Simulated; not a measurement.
Scan of PH2⁺, triplet

Starting geometry (PBE0/def2-TZVP stationary point for this spin, not checked as a minimum):

```xyz
3

P     0.0000   -0.0418    0.0000
H     0.0000    0.6425   -1.2397
H     0.0000    0.6425    1.2397
```

From there all distances are scaled together; atoms are numbered as listed. Energies are in kJ/mol, counted from the starting geometry at the same level.

Basis cc-pVDZ. Correlated methods freeze the noble-gas cores. Active spaces: valence = (6e, 6o) chosen from the atoms' valence shells.

For open shells CISD and CISDTQ are restricted-active-space CI with the open shells as a complete middle space. Runs in a small pair space aren't shown, since their orbitals change along the scan.

Full CI is exact within this basis and frozen core; it isn't the basis-set limit.

| scale of all distances | full CI | unpaired electrons (full CI) | error CISDTQ | error CASSCF (valence space) | error NEVPT2 (valence space) | error MRCISD (valence space) | error MRCISD+Q (valence space) |
| --- | --- | --- | --- | --- | --- | --- | --- |
| 0.881 | 85.3 | 2.02 | 0.0 | 3.1 | 1.6 | -0.5 | -0.3 |
| 1.000 | 0.0 | 2.03 | 0.0 | 0.0 | 0.0 | 0.0 | 0.0 |
| 1.133 | 49.5 | 2.04 | 0.0 | -3.8 | -2.6 | 0.5 | 0.3 |
| 1.278 | 163.1 | 2.09 | 0.1 | -7.3 | -5.4 | 0.8 | 0.5 |
| 1.527 | 354.4 | 2.31 | 0.5 | -10.9 | -8.9 | 0.1 | -0.6 |
| 1.731 | 460.2 | 2.76 | 0.5 | -14.3 | -10.7 | -1.5 | -2.3 |
| 2.008 | 534.6 | 3.53 | 0.2 | -20.7 | -12.1 | -3.2 | -3.9 |
| 2.384 | 568.5 | 4.05 | 0.1 | -26.1 | -13.1 | -4.4 | -4.9 |

Unpaired electrons are Σ n²(2−n)² over natural occupations. Errors are those of relative energies. In total energy the starting point itself misses full CI by: CISDTQ 0.1, CASSCF (valence space) 193.5, NEVPT2 (valence space) 52.9, MRCISD (valence space) 7.8, MRCISD+Q (valence space) 0.7 kJ/mol.

Spread of the error over the points with a reference, to 2.384 (largest less smallest): CISDTQ 0.5, MRCISD (valence space) 5.2, MRCISD+Q (valence space) 5.3, NEVPT2 (valence space) 14.6, CASSCF (valence space) 29.2 kJ/mol.

Going outwards, the relative energy of MRCISD+Q (valence space) first misses by more than 4.2 kJ/mol (1 kcal/mol) at 2.384.

CASSCF lacks dynamic correlation, of which the bound molecule has more, so its curve rises 26.1 kJ/mol too little out to 2.384.

Cost: 176 timed runs behind this (inputs of 3 atoms) needed 0.12 to 49 s of wall time each (median 1.1 s), on one thread of Arm Neoverse V1. Of these: PBE0/cc-pVDZ (8 runs), 0.48 to 4.3 s each; PBE/cc-pVDZ (8 runs), 0.45 to 6 s each. Launch command: `dft run in.yaml --threads 1 --pin off --events-out ev --progress --plain --max-ram 2393MiB`. Each time covers all that its run computed. The hosts were shared, and the program was a development build.
